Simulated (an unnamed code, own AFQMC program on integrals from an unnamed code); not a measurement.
# C$_{2}$H$_{6}$AlO, doublet in def2-SVP, levels against AFQMC with the constraint released

```xyz
10

Al    0.8589    0.2652   -0.5759
C     1.3559   -1.2889   -1.6827
O    -0.6711    0.9512   -0.8937
C    -1.5254    1.9775   -0.5246
H     1.9129   -0.9425   -2.5698
H     0.4476   -1.8098   -2.0272
H     1.9982   -1.9986   -1.1397
H    -1.7838    1.9431    0.5503
H    -1.0929    2.9754   -0.7260
H    -2.4708    1.9099   -1.0913
```

Basis def2-SVP. Noble-gas cores (and the filled d shells of Ga–Kr and In–Xe) are frozen. The unnamed code and our own AFQMC program on the same integrals; the CISD trial comes from CCSD amplitudes, and released means the phaseless constraint is let go. Uncertainties: one standard error, sampling alone.

Determinant: UHF, the one that the program's search chose, which needn't be the lowest solution. The geometry is a PBE0/def2-SVP stationary point of this or a neighbouring charge and spin state.

No full CI on the walks' own integrals is used here. The released AFQMC energy serves as the reference, which it does only where one determinant dominates, the energy is flat over the last release times and near the phaseless one (40 meV or 2 meV an electron, half that with transition metals). On small molecules, where full CI could be run and the noise was under 10 meV, such values lay within 10 meV of it in 19 cases of 20, a flattering rate, since the rule was set on those same cases; what remains of the bias isn't in the error bar.

Cautions: the ph-AFQMC/HF walk drifts between its halves (2.9 errors); the released value is read at 0.90 1/Eh with a noise of 20 meV, more than in the cases checked (meV from the phaseless value at times in 1/Eh: 0 ± 13 at 0.21, -2 ± 12 at 0.42, -8 ± 13 at 0.63, -17 ± 20 at 0.90).

The T1 diagnostic is 0.0155. The weight of the determinant in the CISD state is 0.821 and the ⟨S²⟩ of the determinant is 0.755. The size of the correlated space is 23 electrons in 82 orbitals.

```
  level  correlation energy (eV)
    MP2                 -14.1219
   CCSD                 -15.2796
CCSD(T)                 -15.6791
```

Q: Estimate where phaseless AFQMC with a CISD trial lies against CCSD(T) on the same integrals.

A: 4.5 ± 1.2 kJ/mol below CCSD(T).

Reference: AFQMC with the constraint released, correlation energy -15.743 ± 0.020 eV.

| level | E − E(reference) (kJ/mol) | share of correlation (%) |
| --- | --- | --- |
| CCSD(T) | 6.1 ± 1.9 | 99.60 |
| ph-AFQMC/HF | -10.1 ± 6.8 | 100.66 |
| ph-AFQMC/CISD | 1.7 ± 2.2 | 99.89 |

Released energies are given only where the last usable release times agree within the noise; a slower fall can still hide under it.

Wall-clock times with 10 atoms in the input: CCSD(T)/def2-SVP in the unnamed code, 9 s on one NVIDIA H100 GPU, with one thread of AMD EPYC 7R13 (Zen 3). The times give a sense of scale. The hosts and some GPUs were shared, and the unnamed code was a development build.
